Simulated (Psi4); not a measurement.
# BLYP/cc-pVTZ run of MgCl2 (SMILES [Cl][Mg][Cl])

Aim: the vertical singlet–triplet gap of MgCl2 at BLYP/cc-pVTZ, from 2 runs. The job is set up through a QCSchema input.

Program for the calculation: Psi4 1.11.

2 further runs of the same task are left out: 2 that didn't finish. Runs told in other sessions of the task aren't counted.

**1. The structure to begin with**

The species is MgCl2 (3 atoms), meant as a singlet with charge 0. SMILES: `[Cl][Mg][Cl]`. The coordinates come from a PBE0-D4/def2-TZVP relaxation.

Bond lengths: Cl1–Mg2 2.169 Å, Mg2–Cl3 2.169 Å. Angles: Cl1–Mg2–Cl3 179.9°.

**2. The energy at BLYP/cc-pVTZ**

input.json

```json
{
  "schema_name": "qcschema_input",
  "schema_version": 1,
  "molecule": {
    "schema_name": "qcschema_molecule",
    "schema_version": 2,
    "symbols": ["Cl", "Mg", "Cl"],
    "geometry": [0.87721087, 3.86033253, 0.8866595, -0.0096376, -0.04006219, -0.00888171, -0.88836025, -3.94272459, -0.9025332],
    "molecular_charge": 0,
    "molecular_multiplicity": 1,
    "fix_symmetry": "c1"
  },
  "driver": "energy",
  "model": {
    "method": "blyp",
    "basis": "cc-pVTZ"
  },
  "keywords": {
    "puream": true,
    "e_convergence": 1e-09,
    "d_convergence": 1e-08,
    "scf_type": "pk",
    "dft_radial_points": 99,
    "dft_spherical_points": 590,
    "scf_properties": ["QUADRUPOLE", "MAYER_INDICES", "DIPOLE"]
  }
}
```

The run is started by

```
psi4 --qcschema input.json -n 1 --memory 1600MB
```

stdout:

```text
[...]
  Running in c1 symmetry.
[...]
  Nuclear repulsion =  134.789972198390871
[...]
  Multiplicity = 1
[...]
  Nalpha       = 23
  Nbeta        = 23
[...]
    Number of basis functions: 102
[...]
   @RKS iter   1: -1120.52223330015886   -2.30671e-01   5.56448e-03 ADIIS/DIIS
[...]
   @RKS iter  10: -1120.67864811982281   -1.81899e-12   1.98159e-09 DIIS
[...]
    Orbital Energies [Eh]
    ---------------------
    Doubly Occupied:
       1A   -100.735680     2A   -100.735679     3A    -46.360235
       4A     -9.152555     5A     -9.152551     6A     -6.980628
       7A     -6.980627     8A     -6.977778     9A     -6.977778
      10A     -6.977777    11A     -6.977777    12A     -2.993463
      13A     -1.794074    14A     -1.794074    15A     -1.787725
      16A     -0.711903    17A     -0.708416    18A     -0.327740
      19A     -0.302648    20A     -0.277346    21A     -0.277346
      22A     -0.272623    23A     -0.272623
[...]
  @RKS Final Energy: -1120.67864811982281
   => Energetics <=
    Nuclear Repulsion Energy =            134.7899721983908705
    One-Electron Energy =               -1819.8605025788401690
    Two-Electron Energy =                 637.4269447448559731
    DFT Exchange-Correlation Energy =     -73.0350624842294138
    Empirical Dispersion Energy =           0.0000000000000000
    VV10 Nonlocal Energy =                  0.0000000000000000
    Total Energy =                      -1120.6786481198228103
[...]
 Multipole Moments:
 ------------------------------------------------------------------------------------
     Multipole            Electronic (a.u.)      Nuclear  (a.u.)        Total (a.u.)
 ------------------------------------------------------------------------------------
 L = 1.  Multiply by 2.5417464519 to convert [e a0] to [Debye]
 Dipole X            :         -0.0029358           -0.0010543           -0.0039901
 Dipole Y            :          0.0008074            0.0002905            0.0010979
 Dipole Z            :          0.0000000           -0.0000000            0.0000000
 Magnitude           :                                                    0.0041384
 L = 2.  Multiply by 1.3450342976 to convert [e a0^2] to [Debye ang]
 Quadrupole XX       :        -66.2585411           40.4462283          -25.8123128
 Quadrupole XY       :       -149.5171401          146.5230882           -2.9940519
[...]
```

The result, in JSON:

```text
{
 "driver": "energy",
 "model": {
  "method": "blyp",
  "basis": "cc-pVTZ"
 },
 "success": true,
 "return_result": -1120.6786481198228,
 "properties": {
  "calcinfo_nbasis": 102,
  "calcinfo_nmo": 102,
  "calcinfo_nalpha": 23,
  "calcinfo_nbeta": 23,
  "calcinfo_natom": 3,
  "nuclear_repulsion_energy": 134.78997219839087,
  "return_energy": -1120.6786481198228,
  "scf_one_electron_energy": -1819.8605025788402,
  "scf_two_electron_energy": 637.426944744856,
  "scf_xc_energy": -73.03506248422941,
  "scf_dipole_moment": [-0.003990057439140271, 0.0010979259290565535, 9.891638486663657e-15],
  "scf_total_energy": -1120.6786481198228,
  "scf_iterations": 10
 }
}
```

It took 22 s on 1 thread of Intel Xeon Platinum 8488C (Sapphire Rapids), shared host; peak memory 0.99 GiB.

**3. The triplet, same level**

job.json

```json
{
 "schema_name": "qcschema_input",
 "schema_version": 1,
 "molecule": {
  "schema_name": "qcschema_molecule",
  "schema_version": 2,
  "symbols": ["Cl", "Mg", "Cl"],
  "geometry": [0.87721087, 3.86033253, 0.8866595, -0.0096376, -0.04006219, -0.00888171, -0.88836025, -3.94272459, -0.9025332],
  "molecular_charge": 0,
  "molecular_multiplicity": 3,
  "fix_symmetry": "c1",
  "fix_com": true,
  "fix_orientation": true
 },
 "driver": "energy",
 "model": {
  "method": "blyp",
  "basis": "cc-pVTZ"
 },
 "keywords": {
  "reference": "uks",
  "puream": true,
  "e_convergence": 1e-09,
  "d_convergence": 1e-08,
  "scf_type": "pk",
  "dft_radial_points": 99,
  "dft_spherical_points": 590,
  "maxiter": 100,
  "scf_properties": ["MAYER_INDICES", "MULLIKEN_CHARGES", "LOWDIN_CHARGES"]
 }
}
```

The run is started by

```
psi4 --qcschema job.json -n 1 --memory 1600MB
```

stdout:

```text
[...]
  Running in c1 symmetry.
[...]
  Nuclear repulsion =  134.789972198390842
[...]
  Multiplicity = 3
[...]
  Nalpha       = 24
  Nbeta        = 22
[...]
    Number of basis functions: 102
[...]
   @UKS iter   1: -1120.38990324139536   -9.83405e-02   4.46921e-03 ADIIS/DIIS
[...]
   @UKS iter  31: -1120.49242336176599   -1.59162e-12   2.23621e-09 DIIS
[...]
   @S^2 Observed:                2.001918123E+00
[...]
    Orbital Energies [Eh]
    ---------------------
    Alpha Occupied:
       1A   -100.791065     2A   -100.791064     3A    -46.328337
       4A     -9.207659     5A     -9.207655     6A     -7.041211
       7A     -7.041210     8A     -7.032048     9A     -7.032047
      10A     -7.030265    11A     -7.030264    12A     -2.962452
      13A     -1.761908    14A     -1.761497    15A     -1.760593
      16A     -0.765806    17A     -0.762924    18A     -0.361076
      19A     -0.340347    20A     -0.340332    21A     -0.337639
      22A     -0.315616    23A     -0.312322    24A     -0.109441
    Alpha Virtual:
      25A     -0.051154    26A     -0.045106    27A      0.009086
[...]
  @UKS Final Energy: -1120.49242336176599
   => Energetics <=
    Nuclear Repulsion Energy =            134.7899721983908421
    One-Electron Energy =               -1818.3675996411143387
    Two-Electron Energy =                 636.0277715301331227
    DFT Exchange-Correlation Energy =     -72.9425674491756268
    Empirical Dispersion Energy =           0.0000000000000000
    VV10 Nonlocal Energy =                  0.0000000000000000
    Total Energy =                      -1120.4924233617659866
  UHF NO Occupations:
  HONO-2 :   22  A 1.9996387
  HONO-1 :   23  A 1.0000000
[...]
 Multipole Moments:
 ------------------------------------------------------------------------------------
     Multipole            Electronic (a.u.)      Nuclear  (a.u.)        Total (a.u.)
 ------------------------------------------------------------------------------------
 L = 1.  Multiply by 2.5417464519 to convert [e a0] to [Debye]
 Dipole X            :          0.3081735           -0.3051907            0.0029828
 Dipole Y            :          1.8805728           -1.8814113           -0.0008385
 Dipole Z            :          0.3771261           -0.3764334            0.0006927
 Magnitude           :                                                    0.0031749
[...]
  Mulliken Charges: (a.u.)
   Center  Symbol    Alpha    Beta     Spin     Total
       1    CL     8.78572  8.25785  0.52788 -0.04357
       2    MG     6.42855  5.48430  0.94425  0.08714
       3    CL     8.78572  8.25785  0.52788 -0.04357
   Total alpha = 24.00000, Total beta = 22.00000, Total charge =  0.00000
  Lowdin Charges: (a.u.)
   Center  Symbol    Alpha    Beta     Spin     Total
       1    CL     8.53779  8.00197  0.53581  0.46024
       2    MG     6.92443  5.99605  0.92838 -0.92048
       3    CL     8.53778  8.00197  0.53581  0.46024
[...]
```

The result, in JSON:

```text
{
 "driver": "energy",
 "model": {
  "method": "blyp",
  "basis": "cc-pVTZ"
 },
 "success": true,
 "return_result": -1120.492423361766,
 "properties": {
  "calcinfo_nbasis": 102,
  "calcinfo_nmo": 102,
  "calcinfo_nalpha": 24,
  "calcinfo_nbeta": 22,
  "calcinfo_natom": 3,
  "nuclear_repulsion_energy": 134.78997219839084,
  "return_energy": -1120.492423361766,
  "scf_one_electron_energy": -1818.3675996411143,
  "scf_two_electron_energy": 636.0277715301331,
  "scf_xc_energy": -72.94256744917563,
  "scf_dipole_moment": [0.002982804209705814, -0.0008384844717923556, 0.0006926889307691253],
  "scf_total_energy": -1120.492423361766,
  "scf_iterations": 31
 }
}
```

Wall time 39 s (1 thread of Intel Xeon Platinum 8488C (Sapphire Rapids), shared host); peak memory 0.99 GiB.

**4. Results**

At BLYP/cc-pVTZ:

```
                                        quantity           value
                           singlet: total energy  -1120.67865 Eh
                          singlet: dipole moment          0.01 D
                            singlet: HOMO energy        -7.42 eV
                            singlet: LUMO energy        -2.46 eV
                          singlet: HOMO–LUMO gap         4.96 eV
                           triplet: total energy  -1120.49242 Eh
                          triplet: dipole moment          0.01 D
     triplet: HOMO energy (highest over α and β)        -2.98 eV
                                   triplet: ⟨S²⟩           2.002
vertical energy of the triplet above the singlet        5.067 eV
```

In words: At this shape the triplet lies 5.07 eV (489 kJ/mol) above the singlet.
